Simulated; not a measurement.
C3H7NO can be A, `NCCC=O`, or B, `C=NC(C)O`.

Program: an electronic-structure code. Geometries: PBE0-D4/def2-TZVP. ΔE: electronic, gas phase. CCSD(T)/CBS is the MP2 limit (def2-TZVPP, def2-QZVPP) plus CCSD(T) − MP2 in def2-TZVPP, frozen cores. DFT in def2-TZVPP. B3LYP here is the variant with VWN-RPA as its local correlation; programs differ in this. One conformer a species, not always the lowest.

Question: Which isomer does CCSD(T)/CBS put lower? Give the gap. (Estimate.)

Answer: Computed: A, by 5.4 kcal/mol.

Question: Give E(B) − E(A) in kcal/mol with PBE-D4, CCSD(T)/def2-TZVPP, PBE0-D4, ωB97M-V, CCSD/def2-TZVPP, B3LYP-D4, B2PLYP. (Estimate.)

Answer: the program gave: PBE-D4 6.5, CCSD(T)/def2-TZVPP 5.3, PBE0-D4 6.9, ωB97M-V 6.2, CCSD/def2-TZVPP 5.8, B3LYP-D4 6.0, B2PLYP 6.3. None reverses the order clearly.

Largest T1 diagnostic: 0.012.

In def2-TZVPP, CCSD(T) changes the Hartree–Fock value by −2.3 kcal/mol (the triples alone add −0.5 kcal/mol) and MP2 changes it by −1.7 kcal/mol.

Wall-clock times of runs on species here (12 atoms): PBE-D4/def2-TZVPP single point (2 runs), 1.9 s each; CCSD(T)/def2-TZVPP single point (2 runs), 2.2 to 2.4 min each. They ran on 4 threads of Arm Neoverse V2. The hosts were shared, and the program was a development build.
